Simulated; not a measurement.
The input, for the program:

```yaml
crystal:
  periodic: [false, false, false]
  atoms:
    - {symbol: In, position_ang: [0.000000, 0.000000, 0.000000]}
    - {symbol: H, position_ang: [0.000000, 0.000000, 3.587000]}
basis:
  gaussian: {orbitals: def2-SVP}
total_charge: -1
magnetization: {spin_polarized: true, initial_magnetization: 1}
correlation: {method: mp2, electrons: outside_noble_gas}
```

```sh
$ dft run in.yaml --threads 1 --pin off --events-out ev --progress --plain --max-ram 2393MiB
```

(1) Roughly how long does this take on 1 thread of Arm Neoverse V2, shared host, and how much host memory?

```
392 factors; integrals over basis functions are off by at most 2.4e-4 eV
mean field evaluation 1: about -5160.9364 eV, gradient 7.6e0 eV
mean field evaluation 2: about -5160.9441 eV, gradient 7.6e0 eV
mean field evaluation 4: about -5161.9017 eV, gradient 8.5e-1 eV
mean field evaluation 8: about -5161.9193 eV, gradient 1.0e-1 eV
mean field evaluation 16: about -5162.2263 eV, gradient 4.0e-3 eV
mean field evaluation 32: about -5162.2263 eV, gradient 1.3e-2 eV
mean field evaluation 64: about -5161.0656 eV, gradient 7.2e-6 eV
mean field evaluation 96: about -5161.6570 eV, gradient 3.4e-1 eV
mean field evaluation 128: about -5162.2048 eV, gradient 8.9e-1 eV
mean field evaluation 160: about -5161.9366 eV, gradient 2.8e-3 eV
mean field evaluation 192: about -5160.8555 eV, gradient 8.0e0 eV
mean field evaluation 224: about -5162.2232 eV, gradient 3.5e-1 eV
mean field evaluation 256: about -5161.9176 eV, gradient 5.0e-5 eV
mean field -5162.22631703 eV, -189.7083180681 hartree, gradient 1.5e-6 eV, S^2 1.464600; 19 other end points of the search recorded, 0 dependent functions left out
9 core orbitals not correlated: weight in the atoms' cores, before any rotation towards them, 1.000 or more for the frozen orbitals, at most 0.000 for the correlated occupied ones
reference -5162.22631703 eV, -189.7083180681 hartree; 3, 2 occupied and 19, 20 virtual orbitals, 392 factors
second order -0.98726415 eV of doubles, -0.00000000 eV of singles
Total energy: -5163.21358118 eV, -189.7445993566 hartree
```

## Answers

(1) 0.87 s wall and 0.17 GiB.
